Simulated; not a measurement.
Wurtzite GaN: smallest direct gap on the k points sampled by level of theory

No measured gap is given here.

| level (code) | value (eV) | cell (Å³/atom) |
|---|---|---|
| LDA+SOC | 1.91 | 11.42 |
| BLYP | 2.00 | 11.42 |
| PBE-D4 | 1.92 | 11.40 |
| PBEsol-D3(BJ) | 1.99 | 11.18 |
| r²SCAN+SOC | 2.31 | 11.42 |

Computed values are for a static lattice. Spin–orbit coupling is included only where a level's name says +SOC; with heavier elements it mostly lowers gaps and can invert bands.  Values are at the measured cell; PBE-D4 at the level's own equilibrium cell; PBEsol-D3(BJ) at the level's own equilibrium cell. Cutoffs differ between the levels. The program's density-functional and Hartree–Fock values are scalar-relativistic unless marked +SOC, with PAW data made under PBE.

The program is a first-principles code.
